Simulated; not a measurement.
Input file:

```yaml
crystal:
  periodic: [false, false, false]
  atoms:
    - {symbol: Ge, position_ang: [0.000000, -0.175116, 0.997636]}
    - {symbol: Si, position_ang: [0.000000, 1.184137, -0.778505]}
    - {symbol: Si, position_ang: [0.000000, -0.731220, -1.801770]}
basis:
  gaussian: {orbitals: def2-SVP, point_charges: [{charge: -0.50, position_ang: [4.561, -0.082, -0.162]}]}
total_charge: 1
magnetization: {spin_polarized: false, initial_magnetization: 1}
correlation: {active_space: {window: {electrons: 3, orbitals: 3}, places: [1, 2]}}
scf: {lower_state_search: off}
```

```sh
$ dft run in.yaml --threads 1 --pin off --events-out ev --progress --plain --max-ram 2393MiB
```

(1) One thing in this input was set wrong on purpose, beside settings that are merely unusual. What is the gravest fault, and what does the program do?

Answers

(1) Two definitions of the active space. How the run ends: refused.
```
Error: invalid value for `correlation.active_space`: name one of window, places and ras
```

The run behind this (3 atoms in its input) lasted 0.03 s of wall time on one thread of Arm Neoverse V2. The host was shared, so the time is rough. The program was a development build.
